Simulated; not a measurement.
Input (B3LYP-D3(BJ)/def2-TZVP):

Input:
```yaml
crystal:
  periodic: [false, false, false]
  atoms:
    - {symbol: Cl, position_ang: [-1.41850814, 0.87455985, -0.03380038]}
    - {symbol: C, position_ang: [-0.04095078, -0.16212243, 0.03442081]}
    - {symbol: Cl, position_ang: [1.49262778, 0.83794556, -0.07345704]}
    - {symbol: H, position_ang: [0.01208717, -0.68839561, 0.94281088]}
    - {symbol: H, position_ang: [-0.04431121, -0.81489146, -0.83273167]}
basis:
  gaussian:
    orbitals: def2-TZVP
hamiltonian:
  xc: b3lyp
  dispersion: d3bj
total_charge: -1
magnetization: {spin_polarized: true, initial_magnetization: 1}
relax: {f_tol: 0.002, max_steps: 150}
```

Output:

```
WARN dft: RAYON_NUM_THREADS=1 ignored (pool sized by the plan → 1); use --threads N
Functional definition: B3LYP
integrals: 0.04 GiB planned
794 factors; their error is unknown
mean field: 0.50 GiB planned
mean field evaluation 1: about -26113.5066 eV, gradient 1.8e1 eV
mean field evaluation 2: about -26112.8034 eV, gradient 2.2e1 eV
mean field evaluation 4: about -26114.9370 eV, gradient 1.2e0 eV
mean field evaluation 8: about -26115.0012 eV, gradient 7.0e-2 eV
mean field evaluation 16: about -26115.0013 eV, gradient 9.7e-5 eV
mean field -26115.00126325 eV, -959.7085950409 hartree, gradient 4.8e-5 eV, S^2 0.752055; 4 other end points of the search recorded, 0 dependent functions left out
the calculation of the forces begins
reference -26115.00147769 eV, -959.7086029212 hartree; 22, 21 occupied and 95, 96 virtual orbitals, 794 factors
relax step   1: F+E_penalty+E_count = -26115.18146592 eV  Δ(F+E_penalty+E_count) = +0.000e0 eV  max|allowed force component| = 4.656e0 eV/Å  Δτ_max = 0.0000 Å  (56 SCF iters, accepted)
these checks for a lower state are left out or cut short: starts, cluster_reference, orbital_swaps, neighbouring_geometries, increment
integrals: 0.04 GiB planned
794 factors; their error is unknown
mean field: 0.49 GiB planned
mean field evaluation 32: about -26115.9625 eV, gradient 4.2e-4 eV
mean field -26115.96249883 eV, -959.7439197967 hartree, gradient 1.5e-5 eV, S^2 0.753243; 0 other end points of the search recorded, 0 dependent functions left out
the calculation of the forces begins
reference -26115.96269829 eV, -959.7439271268 hartree; 22, 21 occupied and 95, 96 virtual orbitals, 794 factors
relax step   2: F+E_penalty+E_count = -26116.13471039 eV  Δ(F+E_penalty+E_count) = -9.532e-1 eV  max|allowed force component| = 3.345e0 eV/Å  Δτ_max = 0.1787 Å  (40 SCF iters, accepted)
these checks for a lower state are left out or cut short: starts, cluster_reference, orbital_swaps, neighbouring_geometries, increment
integrals: 0.04 GiB planned
794 factors; their error is unknown
mean field: 0.49 GiB planned
mean field -26116.68172377 eV, -959.7703508259 hartree, gradient 2.5e-5 eV, S^2 0.754003; 0 other end points of the search recorded, 0 dependent functions left out
the calculation of the forces begins
reference -26116.68194370 eV, -959.7703589080 hartree; 22, 21 occupied and 95, 96 virtual orbitals, 794 factors
relax step   3: F+E_penalty+E_count = -26116.84481660 eV  Δ(F+E_penalty+E_count) = -7.101e-1 eV  max|allowed force component| = 1.598e0 eV/Å  Δτ_max = 0.1944 Å  (38 SCF iters, accepted)
these checks for a lower state are left out or cut short: starts, cluster_reference, orbital_swaps, neighbouring_geometries, increment
integrals: 0.04 GiB planned
794 factors; their error is unknown
mean field: 0.48 GiB planned
mean field -26116.96280616 eV, -959.7806804131 hartree, gradient 1.4e-5 eV, S^2 0.754548; 0 other end points of the search recorded, 0 dependent functions left out
the calculation of the forces begins
reference -26116.96303211 eV, -959.7806887165 hartree; 22, 21 occupied and 95, 96 virtual orbitals, 794 factors
relax step   4: F+E_penalty+E_count = -26117.12387599 eV  Δ(F+E_penalty+E_count) = -2.791e-1 eV  max|allowed force component| = 9.020e-1 eV/Å  Δτ_max = 0.1957 Å  (34 SCF iters, accepted)
these checks for a lower state are left out or cut short: starts, cluster_reference, orbital_swaps, neighbouring_geometries, increment
integrals: 0.04 GiB planned
794 factors; their error is unknown
mean field: 0.48 GiB planned
mean field -26117.09988921 eV, -959.7857181225 hartree, gradient 1.9e-5 eV, S^2 0.754715; 0 other end points of the search recorded, 0 dependent functions left out
the calculation of the forces begins
reference -26117.10011183 eV, -959.7857263036 hartree; 22, 21 occupied and 95, 96 virtual orbitals, 794 factors
relax step   5: F+E_penalty+E_count = -26117.25641360 eV  Δ(F+E_penalty+E_count) = -1.325e-1 eV  max|allowed force component| = 7.586e-1 eV/Å  Δτ_max = 0.1997 Å  (38 SCF iters, accepted)
these checks for a lower state are left out or cut short: starts, cluster_reference, orbital_swaps, neighbouring_geometries, increment
integrals: 0.04 GiB planned
794 factors; their error is unknown
[...]
relax step  20: F+E_penalty+E_count = -26117.43476773 eV  Δ(F+E_penalty+E_count) = -4.626e-4 eV  max|allowed force component| = 2.246e-2 eV/Å  Δτ_max = 0.0242 Å  (33 SCF iters, accepted)
these checks for a lower state are left out or cut short: starts, cluster_reference, orbital_swaps, neighbouring_geometries, increment
integrals: 0.04 GiB planned
794 factors; their error is unknown
mean field: 0.47 GiB planned
mean field -26117.29778538 eV, -959.7929906724 hartree, gradient 2.5e-5 eV, S^2 0.754607; 0 other end points of the search recorded, 0 dependent functions left out
the calculation of the forces begins
reference -26117.29800850 eV, -959.7929988718 hartree; 22, 21 occupied and 95, 96 virtual orbitals, 794 factors
relax step  21: F+E_penalty+E_count = -26117.43557589 eV  Δ(F+E_penalty+E_count) = -8.082e-4 eV  max|allowed force component| = 5.232e-2 eV/Å  Δτ_max = 0.0464 Å  (32 SCF iters, accepted)
these checks for a lower state are left out or cut short: starts, cluster_reference, orbital_swaps, neighbouring_geometries, increment
integrals: 0.04 GiB planned
794 factors; their error is unknown
mean field: 0.47 GiB planned
mean field -26117.30106998 eV, -959.7931113794 hartree, gradient 2.7e-5 eV, S^2 0.754635; 0 other end points of the search recorded, 0 dependent functions left out
the calculation of the forces begins
reference -26117.30129621 eV, -959.7931196931 hartree; 22, 21 occupied and 95, 96 virtual orbitals, 794 factors
relax step  22: F+E_penalty+E_count = -26117.43737918 eV  Δ(F+E_penalty+E_count) = -1.803e-3 eV  max|allowed force component| = 4.335e-1 eV/Å  Δτ_max = 0.1954 Å  (31 SCF iters, accepted)
these checks for a lower state are left out or cut short: starts, cluster_reference, orbital_swaps, neighbouring_geometries, increment
integrals: 0.04 GiB planned
794 factors; their error is unknown
mean field: 0.47 GiB planned
mean field -26117.30880137 eV, -959.7933955027 hartree, gradient 2.0e-5 eV, S^2 0.754570; 0 other end points of the search recorded, 0 dependent functions left out
the calculation of the forces begins
reference -26117.30902665 eV, -959.7934037816 hartree; 22, 21 occupied and 95, 96 virtual orbitals, 794 factors
relax step  23: F+E_penalty+E_count = -26117.44387740 eV  Δ(F+E_penalty+E_count) = -6.498e-3 eV  max|allowed force component| = 6.290e-1 eV/Å  Δτ_max = 0.1035 Å  (32 SCF iters, accepted)
these checks for a lower state are left out or cut short: starts, cluster_reference, orbital_swaps, neighbouring_geometries, increment
integrals: 0.04 GiB planned
794 factors; their error is unknown
mean field: 0.47 GiB planned
mean field evaluation 192: about -26117.2841 eV, gradient 3.6e-3 eV
mean field -26117.33812416 eV, -959.7944730954 hartree, gradient 1.7e-5 eV, S^2 0.754615; 0 other end points of the search recorded, 0 dependent functions left out
the calculation of the forces begins
reference -26117.33835033 eV, -959.7944814069 hartree; 22, 21 occupied and 95, 96 virtual orbitals, 794 factors
relax step  24: F+E_penalty+E_count = -26117.47088327 eV  Δ(F+E_penalty+E_count) = -2.701e-2 eV  max|allowed force component| = 3.074e-1 eV/Å  Δτ_max = 0.2000 Å  (37 SCF iters, accepted)
these checks for a lower state are left out or cut short: starts, cluster_reference, orbital_swaps, neighbouring_geometries, increment
integrals: 0.04 GiB planned
794 factors; their error is unknown
mean field: 0.47 GiB planned
mean field -26117.34619448 eV, -959.7947696741 hartree, gradient 1.7e-5 eV, S^2 0.754677; 0 other end points of the search recorded, 0 dependent functions left out
the calculation of the forces begins
reference -26117.34642479 eV, -959.7947781380 hartree; 22, 21 occupied and 95, 96 virtual orbitals, 794 factors
relax step  25: F+E_penalty+E_count = -26117.47938585 eV  Δ(F+E_penalty+E_count) = -8.503e-3 eV  max|allowed force component| = 1.308e-1 eV/Å  Δτ_max = 0.1037 Å  (32 SCF iters, accepted)
these checks for a lower state are left out or cut short: starts, cluster_reference, orbital_swaps, neighbouring_geometries, increment
integrals: 0.04 GiB planned
794 factors; their error is unknown
mean field: 0.47 GiB planned
mean field -26117.34739978 eV, -959.7948139680 hartree, gradient 1.9e-5 eV, S^2 0.754693; 0 other end points of the search recorded, 0 dependent functions left out
the calculation of the forces begins
reference -26117.34763078 eV, -959.7948224570 hartree; 22, 21 occupied and 95, 96 virtual orbitals, 794 factors
relax step  26: F+E_penalty+E_count = -26117.48080458 eV  Δ(F+E_penalty+E_count) = -1.419e-3 eV  max|allowed force component| = 1.095e-1 eV/Å  Δτ_max = 0.0272 Å  (32 SCF iters, accepted)
these checks for a lower state are left out or cut short: starts, cluster_reference, orbital_swaps, neighbouring_geometries, increment
integrals: 0.04 GiB planned
794 factors; their error is unknown
mean field: 0.47 GiB planned
mean field -26117.35394488 eV, -959.7950544961 hartree, gradient 1.9e-5 eV, S^2 0.754759; 0 other end points of the search recorded, 0 dependent functions left out
the calculation of the forces begins
reference -26117.35417583 eV, -959.7950629833 hartree; 22, 21 occupied and 95, 96 virtual orbitals, 794 factors
relax step  27: F+E_penalty+E_count = -26117.48542386 eV  Δ(F+E_penalty+E_count) = -4.619e-3 eV  max|allowed force component| = 6.043e-2 eV/Å  Δτ_max = 0.1085 Å  (33 SCF iters, accepted)
these checks for a lower state are left out or cut short: starts, cluster_reference, orbital_swaps, neighbouring_geometries, increment
integrals: 0.04 GiB planned
794 factors; their error is unknown
mean field: 0.47 GiB planned
mean field evaluation 224: about -26117.3543 eV, gradient 2.0e-5 eV
mean field -26117.35432471 eV, -959.7950684546 hartree, gradient 2.0e-5 eV, S^2 0.754755; 0 other end points of the search recorded, 0 dependent functions left out
the calculation of the forces begins
reference -26117.35455525 eV, -959.7950769268 hartree; 22, 21 occupied and 95, 96 virtual orbitals, 794 factors
relax step  28: F+E_penalty+E_count = -26117.48605719 eV  Δ(F+E_penalty+E_count) = -6.333e-4 eV  max|allowed force component| = 2.717e-2 eV/Å  Δτ_max = 0.0274 Å  (32 SCF iters, accepted)
these checks for a lower state are left out or cut short: starts, cluster_reference, orbital_swaps, neighbouring_geometries, increment
integrals: 0.04 GiB planned
794 factors; their error is unknown
mean field: 0.47 GiB planned
mean field -26117.35439055 eV, -959.7950708741 hartree, gradient 1.6e-5 eV, S^2 0.754754; 0 other end points of the search recorded, 0 dependent functions left out
the calculation of the forces begins
reference -26117.35462104 eV, -959.7950793445 hartree; 22, 21 occupied and 95, 96 virtual orbitals, 794 factors
relax step  29: F+E_penalty+E_count = -26117.48614001 eV  Δ(F+E_penalty+E_count) = -8.282e-5 eV  max|allowed force component| = 7.612e-3 eV/Å  Δτ_max = 0.0100 Å  (34 SCF iters, accepted)
these checks for a lower state are left out or cut short: starts, cluster_reference, orbital_swaps, neighbouring_geometries, increment
integrals: 0.04 GiB planned
794 factors; their error is unknown
mean field: 0.47 GiB planned
mean field -26117.35439022 eV, -959.7950708619 hartree, gradient 1.6e-5 eV, S^2 0.754753; 0 other end points of the search recorded, 0 dependent functions left out
the calculation of the forces begins
reference -26117.35462070 eV, -959.7950793318 hartree; 22, 21 occupied and 95, 96 virtual orbitals, 794 factors
relax step  30: F+E_penalty+E_count = -26117.48614808 eV  Δ(F+E_penalty+E_count) = -8.075e-6 eV  max|allowed force component| = 4.273e-3 eV/Å  Δτ_max = 0.0062 Å  (33 SCF iters, accepted)
these checks for a lower state are left out or cut short: starts, cluster_reference, orbital_swaps, neighbouring_geometries, increment
integrals: 0.04 GiB planned
794 factors; their error is unknown
mean field: 0.47 GiB planned
mean field -26117.35438816 eV, -959.7950707861 hartree, gradient 2.3e-5 eV, S^2 0.754757; 0 other end points of the search recorded, 0 dependent functions left out
the calculation of the forces begins
reference -26117.35461861 eV, -959.7950792550 hartree; 22, 21 occupied and 95, 96 virtual orbitals, 794 factors
relax step  31: F+E_penalty+E_count = -26117.48614931 eV  Δ(F+E_penalty+E_count) = -1.225e-6 eV  max|allowed force component| = 2.724e-3 eV/Å  Δτ_max = 0.0009 Å  (25 SCF iters, accepted)
these checks for a lower state are left out or cut short: starts, cluster_reference, orbital_swaps, neighbouring_geometries, increment
integrals: 0.04 GiB planned
794 factors; their error is unknown
mean field: 0.47 GiB planned
mean field -26117.35438838 eV, -959.7950707943 hartree, gradient 6.0e-5 eV, S^2 0.754756; 0 other end points of the search recorded, 0 dependent functions left out
the calculation of the forces begins
reference -26117.35461882 eV, -959.7950792628 hartree; 22, 21 occupied and 95, 96 virtual orbitals, 794 factors
relax step  32: F+E_penalty+E_count = -26117.48614980 eV  Δ(F+E_penalty+E_count) = -4.955e-7 eV  max|allowed force component| = 1.951e-4 eV/Å  Δτ_max = 0.0004 Å  (22 SCF iters, accepted)
integrals: 0.04 GiB planned
794 factors; their error is unknown
mean field: 0.47 GiB planned
mean field evaluation 256: about -26117.2982 eV, gradient 4.5e-1 eV
mean field -26117.35438838 eV, -959.7950707943 hartree, gradient 6.0e-5 eV, S^2 0.754756; 1 other end points of the search recorded, 0 dependent functions left out
the calculation of the forces begins
reference -26117.35461882 eV, -959.7950792628 hartree; 22, 21 occupied and 95, 96 virtual orbitals, 794 factors
Total energy: -26117.48638024 eV, -959.7999214058 hartree
Atom 0 at    -1.996770     0.318364     0.455154 Å, force     0.000195    -0.000110    -0.000108 eV/Å
Atom 1 at    -0.495502    -0.254394    -0.184730 Å, force     0.000013     0.000053     0.000031 eV/Å
Atom 2 at     2.630391     0.642741     0.650004 Å, force    -0.000006    -0.000048    -0.000028 eV/Å
Atom 3 at     0.446454     0.096857     0.253345 Å, force    -0.000178     0.000050     0.000002 eV/Å
Atom 4 at    -0.583629    -0.756472    -1.136530 Å, force    -0.000025     0.000055     0.000104 eV/Å
Dipole moment:    -1.726845    -0.276856    -0.299829 e Å
```
